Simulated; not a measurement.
Input (wB97X-V/def2-TZVPD):

Input:
```yaml
crystal:
  periodic: [false, false, false]
  atoms:
    - {symbol: N, position_ang: [0.01213582, 0.03594258, 1.43484202]}
    - {symbol: C, position_ang: [-0.01076327, 0.04402648, -1.35230364]}
    - {symbol: C, position_ang: [0.01775233, 1.27745360, 0.81209974]}
    - {symbol: C, position_ang: [-0.00350109, -1.09449745, 0.72498945]}
    - {symbol: C, position_ang: [-0.01557349, -1.16690233, -0.66385173]}
    - {symbol: C, position_ang: [0.00549068, 1.21962009, -0.61501389]}
    - {symbol: H, position_ang: [-0.01964327, 0.05668285, -2.44312951]}
    - {symbol: H, position_ang: [-0.00681822, -2.02556725, 1.30061357]}
    - {symbol: H, position_ang: [-0.02808054, -2.12467032, -1.17531637]}
    - {symbol: H, position_ang: [0.00916037, 2.16375436, -1.16158136]}
basis:
  gaussian:
    orbitals: def2-TZVPD
hamiltonian:
  xc: {name: wB97X-V}
total_charge: -1
output: {forces: true}
```

End of the output:

```
integrals: 0.23 GiB planned
1253 factors; their error is unknown
integrals: 0.27 GiB planned
413 factors; integrals over basis functions are off by at most 1.3e-5 eV
mean field: 2.28 GiB planned
mean field evaluation 1: about -6736.3560 eV, gradient 2.9e1 eV
mean field evaluation 2: about -6737.4892 eV, gradient 2.3e1 eV
mean field evaluation 4: about -6738.7015 eV, gradient 2.1e0 eV
mean field evaluation 8: about -6738.7232 eV, gradient 1.1e-1 eV
mean field evaluation 16: about -6738.7004 eV, gradient 8.7e-4 eV
mean field -6738.70043309 eV, -247.6426732609 hartree, gradient 4.2e-5 eV, S^2 0.000000; 0 other end points of the search recorded, 0 dependent functions left out
the calculation of the forces begins
reference -6738.70043073 eV, -247.6426731742 hartree; 21, 21 occupied and 237, 237 virtual orbitals, 1253 factors
Total energy: -6738.70043073 eV, -247.6426731742 hartree
Atom 0 at     0.012136     0.035943     1.434842 Å, force     0.000838     0.161405    -0.067851 eV/Å
Atom 1 at    -0.010763     0.044026    -1.352304 Å, force     0.001185     0.028035     0.114322 eV/Å
Atom 2 at     0.017752     1.277454     0.812100 Å, force    -0.002080    -0.269895     0.031194 eV/Å
Atom 3 at    -0.003501    -1.094497     0.724989 Å, force     0.000185     0.106538    -0.089437 eV/Å
Atom 4 at    -0.015573    -1.166902    -0.663852 Å, force     0.000941     0.041168     0.070916 eV/Å
Atom 5 at     0.005491     1.219620    -0.615014 Å, force    -0.000399    -0.035694    -0.010884 eV/Å
Atom 6 at    -0.019643     0.056683    -2.443130 Å, force    -0.000183     0.020374    -0.043637 eV/Å
Atom 7 at    -0.006818    -2.025567     1.300614 Å, force     0.000128    -0.025094     0.041904 eV/Å
Atom 8 at    -0.028081    -2.124670    -1.175316 Å, force    -0.000958    -0.079599    -0.032632 eV/Å
Atom 9 at     0.009160     2.163754    -1.161581 Å, force     0.000342     0.052761    -0.013895 eV/Å
Dipole moment:    -0.016652    -0.949706    -1.022951 e Å
```
